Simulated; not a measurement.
# Sc: what the functional changes, part 2 of 2

Aim: hold the geometry of Sc and change the functional (LDA, PBEsol, r²SCAN), with LAPW and PAW, to see how pressure and electronic structure move. Some runs scale the volume too.

Several functionals; a cell built from a prototype (bcc type), not taken from measurement. Earlier steps stand in the parts before.

### Step 8. r²SCAN, LAPW

input.yaml

```yaml
crystal:
  lattice:
    - [-1.838725082, 1.838725082, 1.838725082]
    - [1.838725082, -1.838725082, 1.838725082]
    - [1.838725082, 1.838725082, -1.838725082]
  atoms:
    - { symbol: Sc, position: [0.0, 0.0, 0.0] }
kpoints:
  mp_grid: { grid: [13, 13, 13] }
  band_path:
    path:
      - [0.0, 0.0, 0.0]
      - [0.5, -0.5, 0.5]
      - [0.0, 0.0, 0.5]
      - [0.0, 0.0, 0.0]
      - [0.25, 0.25, 0.25]
      - [0.5, -0.5, 0.5]
      - [0.25, 0.25, 0.25]
      - [0.0, 0.0, 0.5]
    npoints: 5
scf:
  occupations: { method: fermi_dirac, width: 0.05 }
hamiltonian:
  xc: r2scan
  pseudopotentials: { kind: all_electron, lapw: { basis_error: 0.001 } }
output:
  forces: true
  stress: true
  eigenvalues: true
```

Standard output, shortened:

```text
LAPW: plane waves up to 6.760 Å⁻¹, error target 1.0e-3 eV per atom; small_component_spin mean_spin; Sc in spheres of 1.592 Å, 11 of its electrons in bands, Dirac shells []
[...]
Pseudopotentials: kind: all_electron
Pseudopotential: Sc, LAPW, valence charge 11, Koelling and Harmon's equation, gaussian nucleus
Functional definition: r2SCAN
[...]
Crystal: 1 atoms, lattice volume = 24.866 Å³
Basis set: ecut = 174.0912892371986 eV, 135 PW (Γ), exchange–correlation at level 3
Bands: 10, of which v1, the nominal top of the filled ones, is band 6 counted from 1 (5 counted from 0)
Symmetry: 48 space group operations
Space group: Im-3m (ITA 229), of the structure as read, at distance tolerance 2.9e-5 Å
k-points: 84 of 2197
[...]
SCF iter   1: F=—  HF=-20800.780451 eV  |F-HF|=—  |Δ(HF+E_count)|=         —  Δρ=1.82e-2  dr2=8.20e-2  dr2_τ=6.14e-3  ethr=7.43e-4  ⟨swp⟩=2.7  Hψ=6162  notcnv=0
[...]
the basis was enlarged: its passes take 2.9 MiB over the memory plan, 1 of 1 planned eigensolver slots
[...]
SCF iter   6: F=-20800.758827 eV  HF=-20800.758827 eV  |F-HF|=4.06e-9  |Δ(HF+E_count)|=   2.28e-9  Δρ=3.67e-6  dr2=2.49e-9  dr2_τ=6.10e-11  ethr=5.42e-9  ⟨swp⟩=2.0  Hψ=2436  notcnv=0
[...]
NSCF: frozen V_eff on 36 k-points
SCF converged after 6 iterations
Free energy (F): -20800.758827 eV
[...]
E sigma→0 (E₀):  -20800.749331 eV
Entropy (-TS):   -0.018990 eV (-18.990 meV/atom)
Fermi energy:    9.606650 eV
[...]
--- Forces (eV/Å), atoms counted from 1 ---
  atom   1  Sc    -0.00000000    -0.00000000     0.00000000
[...]
--- Stress (GPa, compression-positive) ---
        0.524738       0.000000      -0.000000
        0.000000       0.524738      -0.000000
       -0.000000      -0.000000       0.524738
  P = ⅓ Tr σ = 0.5247 GPa (5.247 kbar)
--- Band table (eV; the first three rows and the last of 84) ---
  k-point 0: bands = ["-42.1960", "-19.6076", "-19.6076", "-19.6076", "4.0350", "11.2997", "11.2997", "11.2997", "12.6274", "12.6274"]
[...]
```

Wall time 5.4 s (1 thread, shared host).

Result: pressure 0.52 GPa; no gap.

### Step 9. r²SCAN, PAW

Changes to input.yaml since step 8:

```diff
@@ -24,3 +24,3 @@
   xc: r2scan
-  pseudopotentials: { kind: all_electron, lapw: { basis_error: 0.001 } }
+  pseudopotentials: { kind: paw }
 output:
@@ -29 +29,2 @@
   eigenvalues: true
+  efg: { contact_densities: true }
```

Standard output, shortened:

```text
[...]
[... 1 set-up line as earlier in the session ...]
Pseudopotential: Sc, paw, valence charge 11, recommended cutoff 500 eV (meta_gga)
[... 1 set-up line as earlier in the session ...]
[...]
Crystal: 1 atoms, lattice volume = 24.866 Å³
Basis set: ecut = 500 eV, 627 PW (Γ), exchange–correlation on 96×96×96 points (64 copies of the dense FFT grid, shifted against one another)
Bands: 10, of which v1, the nominal top of the filled ones, is band 6 counted from 1 (5 counted from 0)
[... 2 set-up lines as earlier in the session ...]
k-points: 84 of 2197
[...]
SCF iter   1: F=—  HF=-2140.489804 eV  |F-HF|=—  |Δ(HF+E_count)|=         —  Δρ=1.26e-2  dr2=4.30e-2  dr2_τ=2.79e-3  ethr=1.77e-3  ⟨swp⟩=4.2  Hψ=4534  notcnv=0
[...]
SCF iter   6: F=-2140.503520 eV  HF=-2140.503520 eV  |F-HF|=5.07e-10  |Δ(HF+E_count)|=   1.05e-7  Δρ=1.57e-6  dr2=1.68e-10  dr2_τ=1.12e-10  ethr=4.43e-10  ⟨swp⟩=2.3  Hψ=2820  notcnv=0
[...]
NSCF: frozen V_eff on 36 k-points
SCF converged after 6 iterations
Free energy (F): -2140.503520 eV
[...]
E sigma→0 (E₀):  -2140.494023 eV
Entropy (-TS):   -0.018994 eV (-18.994 meV/atom)
Fermi energy:    9.300729 eV
[...]
--- Forces (eV/Å), atoms counted from 1 ---
  atom   1  Sc    -0.00000000     0.00000000     0.00000000
[...]
--- Stress (GPa, compression-positive) ---
        0.530540      -0.000000       0.000000
        0.000000       0.530540       0.000000
        0.000000       0.000000       0.530540
  P = ⅓ Tr σ = 0.5305 GPa (5.305 kbar)
--- PAW observables at the nuclei: V_zz in 10²¹ V/m², potentials from the cell's mean, atoms counted from 1 ---
  atom   1  Sc V_zz =    +0.000000   η = 0.0000   by run symmetry: forbidden
            electrostatic potential = -2367.396791 V   contact ρ = 48505.793399 e/Å³
--- Band table (eV; the first three rows and the last of 84) ---
  k-point 0: bands = ["-42.4940", "-19.9062", "-19.9062", "-19.9062", "3.7335", "10.9925", "10.9925", "10.9925", "12.3197", "12.3197"]
[...]
```

Wall time 4.4 s (1 thread, shared host).

This run gives: pressure 0.53 GPa; no gap.

### Step 10. r²SCAN, LAPW, volume × 0.96

input.yaml

```yaml
crystal:
  lattice:
    - [-1.8138743995, 1.8138743995, 1.8138743995]
    - [1.8138743995, -1.8138743995, 1.8138743995]
    - [1.8138743995, 1.8138743995, -1.8138743995]
  atoms:
    - { symbol: Sc, position: [0.0, 0.0, 0.0] }
kpoints:
  mp_grid: { grid: [13, 13, 13] }
scf:
  occupations: { method: fermi_dirac, width: 0.05 }
hamiltonian:
  xc: r2scan
  pseudopotentials: { kind: all_electron, lapw: { basis_error: 0.001 } }
output:
  forces: true
  stress: true
  eigenvalues: true
```

Standard output, shortened:

```text
LAPW: plane waves up to 6.859 Å⁻¹, error target 1.0e-3 eV per atom; small_component_spin mean_spin; Sc in spheres of 1.571 Å, 11 of its electrons in bands, Dirac shells []
[...]
[... 3 set-up lines as earlier in the session ...]
[...]
Crystal: 1 atoms, lattice volume = 23.872 Å³
Basis set: ecut = 179.2252846518039 eV, 135 PW (Γ), exchange–correlation at level 3
Bands: 10, of which v1, the nominal top of the filled ones, is band 6 counted from 1 (5 counted from 0)
[... 2 set-up lines as earlier in the session ...]
k-points: 84 of 2197
[...]
SCF iter   1: F=—  HF=-20800.754586 eV  |F-HF|=—  |Δ(HF+E_count)|=         —  Δρ=1.83e-2  dr2=7.79e-2  dr2_τ=4.62e-3  ethr=7.06e-4  ⟨swp⟩=2.8  Hψ=6166  notcnv=0
[...]
the basis was enlarged: its passes take 2.8 MiB over the memory plan, 1 of 1 planned eigensolver slots
[...]
SCF iter   6: F=-20800.748117 eV  HF=-20800.748117 eV  |F-HF|=3.53e-9  |Δ(HF+E_count)|=   2.82e-8  Δρ=4.50e-6  dr2=3.77e-9  dr2_τ=8.80e-11  ethr=5.21e-9  ⟨swp⟩=2.0  Hψ=2437  notcnv=0
[...]
SCF converged after 6 iterations
Free energy (F): -20800.748117 eV
[...]
E sigma→0 (E₀):  -20800.738777 eV
Entropy (-TS):   -0.018679 eV (-18.679 meV/atom)
Fermi energy:    10.107367 eV
[...]
--- Forces (eV/Å), atoms counted from 1 ---
  atom   1  Sc     0.00000000    -0.00000000     0.00000000
[...]
--- Stress (GPa, compression-positive) ---
        2.989513      -0.000000      -0.000000
       -0.000000       2.989513      -0.000000
       -0.000000      -0.000000       2.989513
  P = ⅓ Tr σ = 2.9895 GPa (29.895 kbar)
--- Band table (eV; the first three rows and the last of 84) ---
  k-point 0: bands = ["-41.5860", "-18.9751", "-18.9751", "-18.9751", "4.4457", "11.8554", "11.8554", "11.8554", "13.2511", "13.2511"]
[...]
```

Run time: 4.6 s. Hardware: 1 thread, shared host.

Read from it: pressure 2.99 GPa; no gap.

### Step 11. r²SCAN, PAW, volume × 0.96

Changes to input.yaml since step 10:

```diff
@@ -13,3 +13,3 @@
   xc: r2scan
-  pseudopotentials: { kind: all_electron, lapw: { basis_error: 0.001 } }
+  pseudopotentials: { kind: paw }
 output:
@@ -18 +18,2 @@
   eigenvalues: true
+  efg: { contact_densities: true }
```

Standard output, shortened:

```text
[...]
[... 3 set-up lines as earlier in the session ...]
[...]
Crystal: 1 atoms, lattice volume = 23.872 Å³
Basis set: ecut = 500 eV, 603 PW (Γ), exchange–correlation on 96×96×96 points (64 copies of the dense FFT grid, shifted against one another)
Bands: 10, of which v1, the nominal top of the filled ones, is band 6 counted from 1 (5 counted from 0)
[... 2 set-up lines as earlier in the session ...]
k-points: 84 of 2197
[...]
SCF iter   1: F=—  HF=-2140.474064 eV  |F-HF|=—  |Δ(HF+E_count)|=         —  Δρ=1.21e-2  dr2=3.57e-2  dr2_τ=3.30e-3  ethr=1.77e-3  ⟨swp⟩=4.3  Hψ=4541  notcnv=0
[...]
SCF iter   6: F=-2140.492775 eV  HF=-2140.492775 eV  |F-HF|=3.83e-9  |Δ(HF+E_count)|=   3.18e-7  Δρ=5.30e-6  dr2=2.82e-9  dr2_τ=8.68e-10  ethr=9.09e-10  ⟨swp⟩=5.2  Hψ=3925  notcnv=0
[...]
SCF converged after 6 iterations
Free energy (F): -2140.492775 eV
[...]
E sigma→0 (E₀):  -2140.483433 eV
Entropy (-TS):   -0.018683 eV (-18.683 meV/atom)
Fermi energy:    9.788286 eV
[...]
--- Forces (eV/Å), atoms counted from 1 ---
  atom   1  Sc    -0.00000000    -0.00000000     0.00000000
[...]
--- Stress (GPa, compression-positive) ---
        2.993620      -0.000000       0.000000
       -0.000000       2.993620       0.000000
        0.000000      -0.000000       2.993620
  P = ⅓ Tr σ = 2.9936 GPa (29.936 kbar)
--- PAW observables at the nuclei: V_zz in 10²¹ V/m², potentials from the cell's mean, atoms counted from 1 ---
  atom   1  Sc V_zz =    -0.000000   η = 0.0000   by run symmetry: forbidden
            electrostatic potential = -2368.046549 V   contact ρ = 48506.185039 e/Å³
--- Band table (eV; the first three rows and the last of 84) ---
  k-point 0: bands = ["-41.8970", "-19.2868", "-19.2868", "-19.2868", "4.1312", "11.5352", "11.5352", "11.5352", "12.9302", "12.9302"]
[...]
```

Wall time 3.5 s (1 thread, shared host).

Result: pressure 2.99 GPa; no gap.

### Step 12. Comparison

```
                        run  pressure (GPa)  SCF cycles, all passes
                  LDA, LAPW           -4.68                       6
                   LDA, PAW           -4.69                       6
               PBEsol, LAPW           -2.14                       6
                PBEsol, PAW           -2.15                       6
PBEsol, LAPW, volume × 0.96            0.00                       6
 PBEsol, PAW, volume × 0.96           -0.01                       6
               r²SCAN, LAPW            0.52                       6
                r²SCAN, PAW            0.53                       6
r²SCAN, LAPW, volume × 0.96            2.99                       6
 r²SCAN, PAW, volume × 0.96            2.99                       6
```

### Step 13. Results

This closing draws on all 2 parts.

```
                             quantity      value
                 pressure, LDA (LAPW)  -4.68 GPa
              pressure, PBEsol (LAPW)  -2.14 GPa
              pressure, r²SCAN (LAPW)   0.52 GPa
pressure, PBEsol, LAPW, volume × 0.96   0.00 GPa
pressure, r²SCAN, LAPW, volume × 0.96   2.99 GPa
```

**Reading.** At the same cell the pressure rises in the order LDA (-4.7 GPa) < PBEsol (-2.1 GPa) < r²SCAN (0.5 GPa) (LAPW): the lower it is, the smaller the cell that the functional wants. A straight line through the two PBEsol volumes puts zero pressure near 23.87 Å³/atom. A straight line through the two r²SCAN volumes puts zero pressure near 25.08 Å³/atom. Over the pairs set side by side here (LDA, PBEsol, PBEsol, r²SCAN, r²SCAN), PAW stays within 0.01 GPa of LAPW.
